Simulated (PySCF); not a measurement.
Compound: C5H6O.
Numbering: `[CH3:1][c:2]1[cH:3][cH:4][cH:5][o:6]1`

Cartesian coordinates in Å at the PBE0-D3(BJ)/def2-SVP level; atoms count from 1:
```
atom  x, y, z in Å
C1     1.8638    0.1838    0.3687
C2     0.4163    0.0502    0.0847
C3    -0.3890   -1.0158   -0.2014
C4    -1.7085   -0.4898   -0.3784
C5    -1.5997    0.8536   -0.1879
O6    -0.3216    1.1852    0.0944
H7     2.0385    0.6210    1.3648
H8     2.3591    0.8358   -0.3688
H9     2.3446   -0.8023    0.3348
H10   -0.0744   -2.0545   -0.2760
H11   -2.6158   -1.0400   -0.6179
H12   -2.3133    1.6728   -0.2171
```

Definitions: NICS(0) = −σiso at the ring centroid; NICS(1) = −σiso and NICS(1)zz = −σzz at ±1 Å along the ring normal z. Level: GIAO PBE0/pcSseg-1 (PySCF, non-relativistic, gas phase) on the PBE0-D3(BJ)/def2-SVP geometry, one conformer.

Ring bond lengths (Å), with Mayer bond orders in brackets: C2–C3 1.366 (1.57), C3–C4 1.431 (1.25), C4–C5 1.361 (1.62), C5–O6 1.350 (1.08), O6–C2 1.354 (1.05).

Task: Give the NICS values of each ring in ppm.

Result: 
```tsv
ring	type	NICS(0)	NICS(1), two faces	NICS(1)zz, two faces	rms pucker (Å)	centre to ring atoms, mean (Å)
C2–C3–C4–C5–O6	5-membered ring with O; formal bonds all aromatic	-11.8	-10.2 / -10.2	-25.7 / -25.7	0.00	1.17
```

Task: What can be read from them?

Result: 
- C2–C3–C4–C5–O6: mean NICS(1)zz -25.7 ppm, shielded. The ring is flat and has no four-coordinate atom; by the NICS criterion it is aromatic.

Task: What does the geometric index give? HOMA takes Krygowski's 1993 parameters.

Result: 
- C2–C3–C4–C5–O6: HOMA 0.36; the largest term is that of O6–C2, α(R − Ropt)² = 1.24.

Task: What are the shieldings of the ring atoms and their hydrogens in the same run (means over atoms taken as equivalent)?

Result: 
| atoms | environment | σ isotropic (ppm) |
| --- | --- | --- |
| C2 | substituted aromatic carbon | 29.5 |
| C3 | aromatic CH carbon | 72.3 |
| C4 | aromatic CH carbon | 68.5 |
| C5 | aromatic CH next to a ring oxygen | 39.6 |
| O6 | furan-type oxygen | 23.3 |
| H10 | aromatic hydrogen | 25.14 |
| H11 | aromatic hydrogen | 24.89 |
| H12 | aromatic hydrogen | 23.99 |

Task: How do the values depend on the level or the medium?

Result: 
| level | NICS(0), C2–C3–C4–C5–O6 | mean NICS(1)zz, C2–C3–C4–C5–O6 |
| --- | --- | --- |
| PBE0/pcSseg-1, gas | -11.8 | -25.7 |
| WP04/pcSseg-2, gas | -11.3 | -24.6 |
| BLYP/pcSseg-2, gas | -10.4 | -25.4 |
| BP86/pcSseg-2, gas | -10.7 | -25.7 |
| HF/pcSseg-2, gas | -11.3 | -25.3 |
| LDA/pcSseg-2, gas | -10.2 | -25.9 |
| OPBE/pcSseg-2, gas | -11.5 | -26.1 |
| PBE/pcSseg-2, gas | -10.7 | -25.8 |

The geometry is the same throughout.

Cost: 8 timed runs behind this (inputs of 12 atoms) took 10 to 55 s of wall time each (median 48 s), on one thread of Arm Neoverse V1. For example: PBE0/pcSseg-1 NMR shielding, 10 s; HF/pcSseg-2 NMR shielding, 19 s; LDA/pcSseg-2 NMR shielding, 44 s; BP86/pcSseg-2 NMR shielding, 53 s; PBE/pcSseg-2 NMR shielding, 53 s; OPBE/pcSseg-2 NMR shielding, 55 s. This isn't a like-for-like benchmark. The hosts were shared, so the times are rough.
